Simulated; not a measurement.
The input, for the program:

```yaml
crystal:
  periodic: [false, false, false]
  atoms:
    - {symbol: Si, position_ang: [0.000000, 0.000000, 0.000000]}
    - {symbol: C, position_ang: [0.000000, 0.000000, 1.665900]}
basis:
  gaussian: {orbitals: aug-cc-pVTZ}
magnetization: {spin_polarized: true, initial_magnetization: 0}
hamiltonian: {xc: hf}
output: {orbitals: {seedname: orbitals}}
```

```sh
$ dft run in.yaml --threads 1 --pin off --events-out ev --progress --plain --max-ram 4096MiB --backend cpu
```

Task: Roughly how long does this take on 1 thread of AMD EPYC 7R13, shared host, and how much host memory?

Result: 8.5 s wall and 0.2 GiB.

```
670 factors; their error is unknown
mean field evaluation 1: about -8882.9120 eV, gradient 1.7e1 eV
mean field evaluation 2: about -8881.5771 eV, gradient 2.3e1 eV
mean field evaluation 4: about -8885.1815 eV, gradient 1.0e0 eV
mean field evaluation 8: about -8885.2429 eV, gradient 4.3e-2 eV
mean field evaluation 16: about -8885.7439 eV, gradient 2.0e0 eV
mean field evaluation 32: about -8887.6873 eV, gradient 6.0e-5 eV
mean field evaluation 64: about -8887.1608 eV, gradient 4.5e-4 eV
mean field evaluation 96: about -8887.6618 eV, gradient 3.7e-1 eV
mean field evaluation 128: about -8884.9381 eV, gradient 1.2e1 eV
mean field evaluation 160: about -8887.4138 eV, gradient 5.1e-1 eV
mean field evaluation 192: about -8885.3708 eV, gradient 9.1e0 eV
mean field evaluation 224: about -8887.4097 eV, gradient 1.3e0 eV
mean field evaluation 256: about -8887.6293 eV, gradient 2.2e-1 eV
mean field evaluation 288: about -8886.1948 eV, gradient 2.4e-1 eV
mean field evaluation 320: about -8882.9120 eV, gradient 1.7e1 eV
mean field -8887.68732483 eV, -326.6164848966 hartree, gradient 8.6e-6 eV, S^2 1.407010; 12 other end points of the search recorded, 0 dependent functions left out
reference -8887.68732483 eV, -326.6164848966 hartree; 10, 10 occupied and 86, 86 virtual orbitals, 670 factors
Total energy: -8887.68732483 eV, -326.6164848966 hartree
```
